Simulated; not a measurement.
Program: an electronic-structure code.

Input file:

```yaml
crystal:
  periodic: [false, false, false]
  atoms:
    - { symbol: "N", position_ang: [0.470108, -0.151823, 0.242203] }
    - { symbol: "N", position_ang: [-0.470108, 0.151823, -0.242203] }
basis:
  gaussian: { orbitals: def2-SVP }
hamiltonian:
  xc: b3lyp
md:
  timestep: 2.0
  n_steps: 25
  ensemble: nvt_langevin
  temperature: 1000.0
  initial_velocities: maxwell_boltzmann
  seed: 218052
  friction: 0.001
  dt: 0.5
scf:
  lower_state_search: "off"
```

Launched with:

```bash
$ dft run input.yaml --threads 1 --pin off --max-ram 2048MiB --backend cpu --events-out ev --progress --plain --runs-dir out
```

Q: What does the program answer?

A: The program refused the input.

```
Error: YAML parse error: error: line 18 column 3: unknown field `dt`, expected one of timestep, n_steps, ensemble, temperature, temperature_schedule, friction, pressure, stress_2d, fix_cell, beads, quantum_up_to, nose_hoover, initial_velocities, initial_site_velocities, seed, constraints, density_extrapolation, masses
  --> <input>:18:3
   |
16 |   seed: 218052
17 |   friction: 0.001
18 |   dt: 0.5
   |   ^ unknown field `dt`, expected one of timestep, n_steps, ensemble, temperature, temperature_schedule, friction, pressure, stress_2d, fix_cell, beads, quantum_up_to, nose_hoover, initial_velocities, initial_site_velocities, seed, constraints, density_extrapolation, masses
19 | scf:
20 |   lower_state_search: "off"
```

Timing: the B3LYP/def2-SVP dynamics run behind this (2 atoms in its input) lasted 0.02 s of wall time on one thread of Intel Xeon 6975P-C (Granite Rapids). The host was shared with other jobs. The program was a development build.
